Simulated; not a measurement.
**Energy of In (space group No. 191) less that of body-centred tetragonal In, by level of theory**

The No. 191 crystal is hypothetical: flat honeycomb layers of In, stacked directly atop one another. No measured value is used here.

| level (code) | value (meV/atom) |
|---|---|
| PBE | ? |
| PBEsol | 226 |
| PBE-D3(BJ) | 260 |

Task: Fill in the missing entries.

Result: 
- PBE, value (meV/atom): 182

Each level is taken at its own relaxed cell. The program's density-functional and Hartree–Fock values are scalar-relativistic unless marked +SOC, with PAW data made under PBE.
